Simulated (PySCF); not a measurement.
Gas-phase reaction: 4 CH₃NH₂ + C₄H₈ (1-butene) → 4 (CH₃)₂NH

Energies from PySCF, thermal terms from the rigid-rotor harmonic-oscillator model, ideal gas at 1 bar. S°(298 K) at PBE0/def2-TZVP differs from the NASA 1993 table for C₄H₈ (1-butene) (-15 J/mol/K); whether the harmonic model or the table's entry is off was not settled. † marks an energy on the PBE0/def2-TZVP geometry and frequencies. All species are closed-shell singlets. The harmonic model lacks anharmonicity and excited electronic states, which grow with temperature; levels with a mode under 35 cm⁻¹ are left out. Internal rotation in CH₃NH₂, C₄H₈ (1-butene), (CH₃)₂NH is treated as a harmonic vibration of one conformer, which makes the entropy rough.

```tsv
level	ΔE electronic, kJ	ΔH°(298 K), kJ	ΔS°(298 K), J/K	ΔG°(1200 K), kJ
PBE/def2-TZVP†	-5	1	-169	205
PBE0/def2-QZVP†	-2	5	-169	208
r2SCAN/def2-TZVP†	-7	0	-169	203
LDA/def2-TZVP†	-52	-46	-169	158
ωB97X-V/def2-TZVP†	-17	-10	-169	193
```
ΔH° is lowest at LDA/def2-TZVP† and highest at PBE0/def2-QZVP†. No reference value is set beside these.
